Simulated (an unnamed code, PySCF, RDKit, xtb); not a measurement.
# Which structure has the formula AlBH4O?, part 2 of 2

Given the formula AlBH4O and nothing else, which arrangement of the atoms is the most stable in the gas at 298.15 K, and what are its properties?

xtb, the unnamed code and PySCF; isolated molecules. Earlier steps stand in the parts before.

**11. c082a at CCSD(T)/def2-TZVPP**

File input.yaml:

```yaml
crystal:
  periodic: [false, false, false]
  atoms:
    - symbol: Al
      position_ang: [2.068551, -0.289260, -1.887457]
    - symbol: B
      position_ang: [1.481324, 1.320549, -0.693586]
    - symbol: O
      position_ang: [2.493150, -1.588659, -2.833665]
    - symbol: H
      position_ang: [1.227252, 2.148800, -1.535074]
    - symbol: H
      position_ang: [2.455766, 1.513952, -0.009808]
    - symbol: H
      position_ang: [0.531919, 0.805290, -0.147689]
    - symbol: H
      position_ang: [2.269480, -2.370046, -3.327474]
basis:
  gaussian:
    orbitals: def2-TZVPP
correlation:
  method: ccsd_t
  frozen_orbitals: {O: 1, B: 1, Al: 5, H: 0}
```

On the command line:

```
$ dft run input.yaml --threads 2 --pin off --max-ram 4350MiB --events-out events.jsonl --progress --plain --runs-dir runs
```

Output, cut to the lines that bear on the results:

```text
Warning: RAYON_NUM_THREADS=2 ignored (pool sized by the plan → 2); use --threads N
Functional definition: HF
  name "HF"
[...]
947 factors; integrals over basis functions are off by at most 1.1e-3 eV
[...]
mean field -9356.65151402 eV, -343.8506009742 hartree, gradient 2.3e-6 eV, S^2 0.000000; 0 other end points of the search recorded, 0 dependent functions left out
7 core orbitals not correlated: weight in the atoms' cores, before any rotation towards them, 1.000 or more for the frozen orbitals, at most 0.000 for the correlated occupied ones
reference -9356.65151402 eV, -343.8506009742 hartree; 8, 8 occupied and 145, 145 virtual orbitals, 947 factors
second order -12.07256054 eV of doubles, -0.00000000 eV of singles
cycle   1  -12.39386946 eV  change   -3.2e-1 eV  update   8.4e-2
[...]
cycle   9  -12.77477614 eV  change   -1.7e-5 eV  update   2.0e-5
perturbative correction -0.47546426 eV, -0.0174729893 hartree
Total energy: -9369.90175442 eV, -344.3375383275 hartree
```

Wall time 11 s (2 threads of Arm Neoverse V2, shared host); peak memory 1.1 GiB.

**12. Free energies and the winner**

Energies in kcal/mol from c346; G adds the thermal terms to the CCSD(T)/def2-TZVPP energy. The columns left of the relaxed level are at the tight-binding geometries.

| label | SMILES | spin | GFN2-xTB | HF/STO-3G | r2SCAN-D4/def2-SVP | PBE0-D4/def2-TZVP | HF/def2-TZVPP | MP2/def2-TZVPP | CCSD(T)/def2-TZVPP | G | share at equilibrium | T1 |
| --- | --- | --- | --- | --- | --- | --- | --- | --- | --- | --- | --- | --- |
| c346 | B[O][AlH2] | singlet | 0.0 | 0.0 | 0.0 | 0.0 | 0.0 | 0.0 | 0.0 | 0.0 | 100.0 % | 0.014 |
| c054 | B=[O+][AlH3-] | singlet | 16.4 | 32.4 | 26.6 | 28.9 | 29.8 | 27.5 | 27.2 | 25.6 | < 0.1 % | 0.016 |
| c082a | [BH3-][Al+][OH] | singlet | 36.0 | 63.3 | 29.8 | 26.0 | 47.2 | 30.8 | 30.9 | 30.2 | < 0.1 % | 0.014 |

Lowest found: c346, `B[O][AlH2]`, a singlet of point group C2v. Bond lengths: Al1–O3 1.685 Å, B2–O3 1.332 Å, B2–H4 1.204 Å, Al1–H5 1.576 Å, B2–H6 1.204 Å, Al1–H7 1.576 Å. Angles: Al1–O3–B2 180.0°, O3–Al1–H5 117.1°, O3–Al1–H7 117.1°, O3–B2–H4 119.6°, O3–B2–H6 119.6°, H5–Al1–H7 125.8°, H4–B2–H6 120.9°.

```xyz
7

Al   -0.2317   -1.0575   -0.2313
B     1.2108    1.5543   -0.6810
O     0.5737    0.4010   -0.4825
H     1.2670    2.3629    0.2098
H     0.6192   -2.2603    0.3285
H     1.7228    1.7742   -1.7487
H    -1.7690   -1.0975   -0.5769
```

**13. Density, orbitals and dipole (PBE0/def2-TZVPD)**

File input.yaml:

```yaml
crystal:
  periodic: [false, false, false]
  atoms:
    - {symbol: Al, position_ang: [-0.231721, -1.057464, -0.231268]}
    - {symbol: B, position_ang: [1.210842, 1.554291, -0.680957]}
    - {symbol: O, position_ang: [0.573678, 0.400969, -0.482548]}
    - {symbol: H, position_ang: [1.267043, 2.362899, 0.209826]}
    - {symbol: H, position_ang: [0.619220, -2.260280, 0.328481]}
    - {symbol: H, position_ang: [1.722845, 1.774163, -1.748667]}
    - {symbol: H, position_ang: [-1.768967, -1.097508, -0.576887]}
basis:
  gaussian: {orbitals: def2-TZVPD}
hamiltonian: {xc: pbe0}
output: {forces: true, orbitals: {seedname: orbitals}}
```

On the command line:

```
$ dft run input.yaml --threads 2 --pin off --max-ram 4350MiB --events-out events.jsonl --progress --plain --runs-dir runs
```

Output, cut to the lines that bear on the results:

```text
Warning: RAYON_NUM_THREADS=2 ignored (pool sized by the plan → 2); use --threads N
Functional definition: PBE0
  name "PBE0"
[...]
847 factors; their error is unknown
[...]
mean field -9381.98796802 eV, -344.7816984848 hartree, gradient 1.5e-5 eV, S^2 0.000000; 0 other end points of the search recorded, 0 dependent functions left out
[...]
reference -9381.98800701 eV, -344.7816999176 hartree; 15, 15 occupied and 141, 141 virtual orbitals, 847 factors
Total energy: -9381.98800701 eV, -344.7816999176 hartree
Atom 0 at    -0.231721    -1.057464    -0.231268 Å, force    -0.001039    -0.001996     0.000345 eV/Å
Atom 1 at     1.210842     1.554291    -0.680957 Å, force     0.001603     0.002858    -0.000485 eV/Å
Atom 2 at     0.573678     0.400969    -0.482548 Å, force     0.001420     0.002573    -0.000393 eV/Å
Atom 3 at     1.267043     2.362899     0.209826 Å, force     0.000921     0.002179     0.000271 eV/Å
Atom 4 at     0.619220    -2.260280     0.328481 Å, force     0.001255    -0.005356     0.001895 eV/Å
Atom 5 at     1.722845     1.774163    -1.748667 Å, force     0.001211     0.001788    -0.000992 eV/Å
Atom 6 at    -1.768967    -1.097508    -0.576887 Å, force    -0.005372    -0.002046    -0.000641 eV/Å
Dipole moment:    -0.110519    -0.200082     0.034468 e Å
```

Wall time 2.1 s (2 threads of Arm Neoverse V2, shared host).

**14. Frequencies after a tight-binding relaxation (GFN2-xTB)**

File start.xyz:

```xyz
7
c346
Al    -0.231721    -1.057464    -0.231268
B      1.210842     1.554291    -0.680957
O      0.573678     0.400969    -0.482548
H      1.267043     2.362899     0.209826
H      0.619220    -2.260280     0.328481
H      1.722845     1.774163    -1.748667
H     -1.768967    -1.097508    -0.576887
```

On the command line:

```
$ xtb start.xyz --gfn 2 --ohess tight
```

Output, cut to the lines that bear on the results:

```text
* xtb version 6.7.1
[...]
          :  # basis functions                  22          :
[...]
          :  # electrons                        16          :
[...]
          :  Hamiltonian                  GFN2-xTB          :
[...]
          :  net charge                          0          :
          :  unpaired electrons                  0          :
[...]
   *** convergence criteria satisfied after 13 iterations ***
[...]
   *** GEOMETRY OPTIMIZATION CONVERGED AFTER 9 ITERATIONS ***
[...]
   *** convergence criteria satisfied after 3 iterations ***
[...]
         ::                     SUMMARY                     ::
         :::::::::::::::::::::::::::::::::::::::::::::::::::::
         :: total energy              -8.521085482155 Eh    ::
         :: gradient norm              0.000013744192 Eh/a0 ::
         :: HOMO-LUMO gap              4.763169667057 eV    ::
         ::.................................................::
         :: SCC energy                -8.588969345228 Eh    ::
         :: -> isotropic ES            0.062757787157 Eh    ::
         :: -> anisotropic ES          0.008434038843 Eh    ::
         :: -> anisotropic XC         -0.007699634407 Eh    ::
         :: -> dispersion             -0.002565722200 Eh    ::
         :: repulsion energy           0.067883863072 Eh    ::
         :: add. restraining           0.000000000000 Eh    ::
         :: total charge              -0.000000000000 e     ::
         :::::::::::::::::::::::::::::::::::::::::::::::::::::
[...]
         8        2.0000           -0.4137733             -11.2593 (HOMO)
         9                         -0.2387301              -6.4962 (LUMO)
[...]
     #   Z          covCN         q      C6AA      α(0)
     1  13          2.527     0.423    93.901    19.880
     2   5          2.685     0.343    16.558     6.835
     3   8          1.523    -0.328    19.594     5.970
     4   1          0.936    -0.090     5.222     3.573
     5   1          0.884    -0.129     6.715     4.056
     6   1          0.936    -0.090     5.222     3.573
     7   1          0.884    -0.129     6.715     4.056
[...]
          | TOTAL ENERGY               -8.521085482156 Eh   |
          | TOTAL ENTHALPY             -8.477683208504 Eh   |
          | TOTAL FREE ENERGY          -8.510837086074 Eh   |
          | GRADIENT NORM               0.000013619051 Eh/α |
[...]
```

**15. Electronic excitations (TD-B3LYP/def2-SVPD)**

An in-house driver calls PySCF's response routines at TD-B3LYP/def2-SVPD; it has no typed input.

Output:

```text
coarse grid: 6280 points
cycle   1  E = -344.6862959121  dE =  2.997e-02  |g| = 7.601e-01  |ddm| = 4.079e+00
cycle   2  E = -344.2197811390  dE =  4.665e-01  |g| = 1.666e+00  |ddm| = 2.147e+00
cycle   3  E = -344.7977060481  dE = -5.779e-01  |g| = 7.936e-02  |ddm| = 1.312e+00
cycle   4  E = -344.7993659155  dE = -1.660e-03  |g| = 2.086e-02  |ddm| = 2.412e-01
cycle   5  E = -344.7995031382  dE = -1.372e-04  |g| = 4.595e-03  |ddm| = 7.642e-02
cycle   6  E = -344.7995094654  dE = -6.327e-06  |g| = 6.061e-04  |ddm| = 1.354e-02
final grid: 55800 points
cycle   7  E = -344.8579033048  dE = -1.535e-05  |g| = 1.679e-03  |ddm| = 4.182e-02
cycle   8  E = -344.8579026231  dE =  6.817e-07  |g| = 2.672e-03  |ddm| = 5.946e-03
cycle   9  E = -344.8579039233  dE = -1.300e-06  |g| = 3.262e-04  |ddm| = 2.422e-03
cycle  10  E = -344.8579039500  dE = -2.666e-08  |g| = 7.348e-05  |ddm| = 5.808e-04
cycle  11  E = -344.8579039514  dE = -1.357e-09  |g| = 1.693e-05  |ddm| = 1.797e-04
cycle  12  E = -344.8579039514  dE = -7.799e-11  |g| = 2.047e-06  |ddm| = 4.351e-05
converged SCF energy = -344.8579039514

Static polarisability (au): isotropic 47.279, principal 41.242 42.266 58.328

Singlet excitations
state   eV       nm        f      main configurations
  1   5.6427    219.7   0.00000   H->L+1 0.95
  2   5.6504    219.4   0.10044   H->L 0.99
  3   5.7875    214.2   0.00000   H-1->L 0.95
  4   6.7810    182.8   0.00106   H->L+2 0.98
  5   7.1314    173.9   0.07462   H-1->L+1 0.99
  6   7.4596    166.2   0.00001   H-1->L+2 0.88, H-1->L+4 0.10
  7   7.5079    165.1   0.00392   H->L+3 0.72, H->L+4 0.25
  8   7.7109    160.8   0.00006   H->L+4 0.74, H->L+3 0.24

Triplet excitations (Tamm-Dancoff, eV): 5.1510 5.1856 5.3286
```

The roots found:

| excited state | energy (eV) | strength |
| --- | --- | --- |
| 1 | 5.643 | 0.0000 |
| 2 | 5.650 | 0.1004 |
| 3 | 5.787 | 0.0000 |
| 4 | 6.781 | 0.0011 |
| 5 | 7.131 | 0.0746 |
| 6 | 7.460 | 0.0000 |
| 7 | 7.508 | 0.0039 |
| 8 | 7.711 | 0.0001 |

**16. NMR shieldings (GIAO PBE0/pcSseg-1)**

An in-house driver calls PySCF's response routines at GIAO PBE0/pcSseg-1; it has no typed input.

Output:

```text
coarse grid: 6280 points
cycle   1  E = -344.5893888444  dE =  2.923e-02  |g| = 7.266e-01  |ddm| = 2.221e+00
cycle   2  E = -344.2961022635  dE =  2.933e-01  |g| = 1.407e+00  |ddm| = 1.272e+00
cycle   3  E = -344.6853278035  dE = -3.892e-01  |g| = 7.507e-02  |ddm| = 9.318e-01
cycle   4  E = -344.6865691138  dE = -1.241e-03  |g| = 2.060e-02  |ddm| = 9.124e-02
cycle   5  E = -344.6866602432  dE = -9.113e-05  |g| = 3.118e-03  |ddm| = 2.023e-02
cycle   6  E = -344.6866630081  dE = -2.765e-06  |g| = 6.206e-04  |ddm| = 3.588e-03
final grid: 55800 points
cycle   7  E = -344.7137169343  dE = -1.258e-05  |g| = 6.804e-03  |ddm| = 1.098e-02
cycle   8  E = -344.7137031667  dE =  1.377e-05  |g| = 1.129e-02  |ddm| = 9.128e-03
cycle   9  E = -344.7137251712  dE = -2.200e-05  |g| = 6.550e-04  |ddm| = 6.397e-03
cycle  10  E = -344.7137252869  dE = -1.157e-07  |g| = 7.283e-05  |ddm| = 6.790e-04
cycle  11  E = -344.7137252882  dE = -1.261e-09  |g| = 2.481e-05  |ddm| = 8.255e-05
cycle  12  E = -344.7137252883  dE = -1.243e-10  |g| = 4.275e-06  |ddm| = 2.631e-05
converged SCF energy = -344.7137252883

GIAO shielding tensors (ppm)
atom      isotropic    diamagn.    paramagn.     s11        s22        s33       span
  0 Al     386.128     793.587    -407.459    297.111    386.676    474.597    177.487
  1 B       52.035     192.992    -140.958      8.970     45.433    101.701     92.731
  2 O       70.083     393.830    -323.747    -34.627     13.833    231.044    265.671
  3 H       25.681      29.510      -3.829     25.192     25.653     26.199      1.007
  4 H       26.609      27.983      -1.374     23.902     24.528     31.397      7.495
  5 H       25.681      28.792      -3.111     25.192     25.653     26.199      1.007
  6 H       26.609      28.127      -1.518     23.903     24.528     31.397      7.495
```

Isotropic shieldings, averaged over atoms that the bond graph makes equivalent (absolute, not shifts):

| atoms | shielding (ppm) |
| --- | --- |
| Al1 | 386.1 |
| B2 | 52.0 |
| O3 | 70.1 |
| H4, H6 | 25.68 |
| H5, H7 | 26.61 |

**17. The cation at the same geometry (PBE0/def2-TZVPD)**

input.yaml, as its differences from that of step 13:

```diff
@@ -12,3 +12,4 @@
   gaussian: {orbitals: def2-TZVPD}
-hamiltonian: {xc: pbe0}
-output: {forces: true, orbitals: {seedname: orbitals}}
+total_charge: 1
+magnetization: {spin_polarized: true, initial_magnetization: 1}
+hamiltonian: {xc: {name: PBE0}}
```

On the command line:

```
$ dft run input.yaml --threads 2 --pin off --max-ram 4350MiB --events-out events.jsonl --progress --plain --runs-dir runs
```

Output:

```text
Warning: RAYON_NUM_THREADS=2 ignored (pool sized by the plan → 2); use --threads N
Functional definition: PBE0
  name "PBE0"
  parameter a = 0.25
  parameter kappa = 0.804
  parameter beta = 0.06672455060314922
  exchange = (1 - a)*pbe_x(kappa = kappa, mu = beta*pi^2/3) + a*exact_x
  correlation = pbe_c(beta = beta)
847 factors; their error is unknown
mean field evaluation 1: about -9354.9908 eV, gradient 6.7e1 eV
mean field evaluation 2: about -9201.3287 eV, gradient 1.4e2 eV
mean field evaluation 4: about -9369.5182 eV, gradient 1.4e1 eV
mean field evaluation 8: about -9371.4391 eV, gradient 2.9e0 eV
mean field evaluation 16: about -9371.5301 eV, gradient 2.0e-2 eV
mean field evaluation 32: about -9371.6452 eV, gradient 1.7e-1 eV
mean field -9371.64791713 eV, -344.4017086235 hartree, gradient 1.4e-5 eV, S^2 0.758568; 3 other end points of the search recorded, 0 dependent functions left out
reference -9371.64795079 eV, -344.4017098605 hartree; 15, 14 occupied and 141, 142 virtual orbitals, 847 factors
Total energy: -9371.64795079 eV, -344.4017098605 hartree
```

Run time: 7.2 s. Hardware: 2 threads of Arm Neoverse V2, shared host.

Difference from the parent: 10.34 eV.

**18. The anion at the same geometry (PBE0/def2-TZVPD)**

input.yaml, as its differences from that of step 17:

```diff
@@ -11,5 +11,11 @@
 basis:
-  gaussian: {orbitals: def2-TZVPD}
-total_charge: 1
-magnetization: {spin_polarized: true, initial_magnetization: 1}
-hamiltonian: {xc: {name: PBE0}}
+  gaussian:
+    orbitals: def2-TZVPD
+total_charge: -1
+magnetization:
+  spin_polarized: true
+  initial_magnetization: 1
+hamiltonian:
+  xc: {name: PBE0}
+scf:
+  lower_state_search: off
```

On the command line:

```
$ dft run input.yaml --threads 2 --pin off --max-ram 4350MiB --events-out events.jsonl --progress --plain --runs-dir runs
```

Output, cut to the lines that bear on the results:

```text
Warning: RAYON_NUM_THREADS=2 ignored (pool sized by the plan → 2); use --threads N
Functional definition: PBE0
  name "PBE0"
[...]
847 factors; their error is unknown
[...]
mean field -9381.87274477 eV, -344.7774641084 hartree, gradient 6.8e-6 eV, S^2 0.754699; 0 other end points of the search recorded, 0 dependent functions left out
reference -9381.87278487 eV, -344.7774655823 hartree; 16, 15 occupied and 140, 141 virtual orbitals, 847 factors
Total energy: -9381.87278487 eV, -344.7774655823 hartree
Checks for a lower state left out: stability, starts, cluster_reference, orbital_swaps, neighbouring_geometries, increment
```

It took 1.9 s on 2 threads of Arm Neoverse V2, shared host.

Parent less the species with the added electron: -0.12 eV. The extra electron isn't bound at this geometry, so the number measures the basis, not the molecule.

**19. The triplet at the same geometry (PBE0/def2-TZVPD)**

input.yaml, as its differences from that of step 18:

```diff
@@ -1 +1,3 @@
+basis:
+  gaussian: {orbitals: def2-TZVPD}
 crystal:
@@ -10,12 +12,3 @@
     - {symbol: H, position_ang: [-1.768967, -1.097508, -0.576887]}
-basis:
-  gaussian:
-    orbitals: def2-TZVPD
-total_charge: -1
-magnetization:
-  spin_polarized: true
-  initial_magnetization: 1
-hamiltonian:
-  xc: {name: PBE0}
-scf:
-  lower_state_search: off
+magnetization: {spin_polarized: true, initial_magnetization: 2}
+hamiltonian: {xc: pbe0}
```

On the command line:

```
$ dft run input.yaml --threads 2 --pin off --max-ram 4350MiB --events-out events.jsonl --progress --plain --runs-dir runs
```

Output:

```text
Warning: RAYON_NUM_THREADS=2 ignored (pool sized by the plan → 2); use --threads N
Functional definition: PBE0
  name "PBE0"
  parameter a = 0.25
  parameter kappa = 0.804
  parameter beta = 0.06672455060314922
  exchange = (1 - a)*pbe_x(kappa = kappa, mu = beta*pi^2/3) + a*exact_x
  correlation = pbe_c(beta = beta)
847 factors; their error is unknown
mean field evaluation 1: about -9362.9228 eV, gradient 4.7e1 eV
mean field evaluation 2: about -9181.3481 eV, gradient 1.6e2 eV
mean field evaluation 4: about -9369.0882 eV, gradient 2.5e1 eV
mean field evaluation 8: about -9367.9019 eV, gradient 2.7e1 eV
mean field evaluation 16: about -9376.6416 eV, gradient 1.5e-2 eV
mean field evaluation 32: about -9376.6563 eV, gradient 5.0e-3 eV
mean field -9376.65635003 eV, -344.5857651375 hartree, gradient 1.9e-5 eV, S^2 2.005916; 3 other end points of the search recorded, 0 dependent functions left out
reference -9376.65639508 eV, -344.5857667932 hartree; 16, 14 occupied and 140, 142 virtual orbitals, 847 factors
Total energy: -9376.65639508 eV, -344.5857667932 hartree
```

It took 8.7 s on 2 threads of Arm Neoverse V2, shared host.

It lies 5.33 eV above the singlet.

**20. Stability of the closed-shell solution (PBE0/def2-SVP)**

File job.py:

```python
# B[O][AlH2]
from pyscf import gto, dft

molecule = gto.M(
    atom=[
    ('Al', (-0.231721, -1.057464, -0.231268)),
    ('B', (1.210842, 1.554291, -0.680957)),
    ('O', (0.573678, 0.400969, -0.482548)),
    ('H', (1.267043, 2.362899, 0.209826)),
    ('H', (0.619220, -2.260280, 0.328481)),
    ('H', (1.722845, 1.774163, -1.748667)),
    ('H', (-1.768967, -1.097508, -0.576887)),
],
    spin=0,
    charge=0,
    verbose=3,
    max_memory=3100,
    basis='def2-svp',
)

calc0 = dft.RKS(molecule)
calc0.xc = 'pbe0'
calc0 = calc0.density_fit(auxbasis='def2-universal-jkfit')
calc0.grids.level = 3
calc0.max_cycle = 100
calc0.kernel()
if not calc0.converged:
    calc0 = calc0.newton().run(calc0.mo_coeff, calc0.mo_occ)

energy = calc0.e_tot
print('E = %.10f Eh' % energy)
mo_i, mo_e, stable_i, stable_e = calc0.stability(internal=True, external=True, return_status=True)
print('stable: internal', stable_i, 'external', stable_e)
```

On the command line:

```
$ OMP_NUM_THREADS=2 python job.py
```

Output:

```text
converged SCF energy = -344.576277017338
E = -344.5762770173 Eh
<class 'pyscf.df.df_jk.DFRKS'> wavefunction is stable in the internal stability analysis
<class 'pyscf.df.df_jk.DFRKS'> wavefunction is stable in the real -> complex stability analysis
<class 'pyscf.df.df_jk.DFRKS'> wavefunction is stable in the RHF/RKS -> UHF/UKS stability analysis
stable: internal True external True
```

**21. Results**

What follows sums up all 2 parts.

```
                                                    quantity                                                                    value
                                      lowest structure found                                                 B[O][AlH2], singlet, C2v
                                               next finalist                        B=[O+][AlH3-], singlet, 25.6 kcal/mol higher in G
                   share at equilibrium, among the finalists                                                                  100.0 %
                                                      funnel  26 starts, 12 minima at GFN2-xTB, 8 screening runs, 3 relaxed, 3 ranked
harmonic wavenumbers, lowest and highest (PBE0-D4/def2-TZVP)                                                        110 and 2597 cm⁻¹
                         rotational constants, same geometry                                               2.727, 0.1696, 0.1667 cm⁻¹
                             dipole moment (PBE0/def2-TZVPD)                                                                   1.11 D
                               HOMO energy (PBE0/def2-TZVPD)                                                                 -8.01 eV
                               LUMO energy (PBE0/def2-TZVPD)                                                                 -1.30 eV
                             HOMO–LUMO gap (PBE0/def2-TZVPD)                                                                  6.71 eV
                      lowest excitation (TD-B3LYP/def2-SVPD)                                                      5.64 eV (f = 0.000)
                strongest of the states computed, same level                                                      5.65 eV (f = 0.100)
         lowest triplet excitation, same level, Tamm-Dancoff                                                                  5.15 eV
                                  vertical ionisation energy                                                                 10.34 eV
                                  vertical electron affinity                       -0.12 eV (unbound: the value depends on the basis)
                               vertical triplet less singlet                                                                 +5.33 eV
```

`B[O][AlH2]` comes out lowest. The margin of 25.6 kcal/mol over the next finalist is beyond the usual error of the last level; it says nothing of structures that weren't ranked. GFN2-xTB, HF/STO-3G, r2SCAN-D4/def2-SVP, PBE0-D4/def2-TZVP, HF/def2-TZVPP and MP2/def2-TZVPP already put its bonding pattern lowest among the structures in one piece. The search is not exhaustive (a finite list of starts, one conformer a finalist), so a lower isomer can't be ruled out. Patterns outside the rules of the enumeration were met only by chance. The lowest isomer need not be the one that is made and kept in a bottle, which depends on barriers.
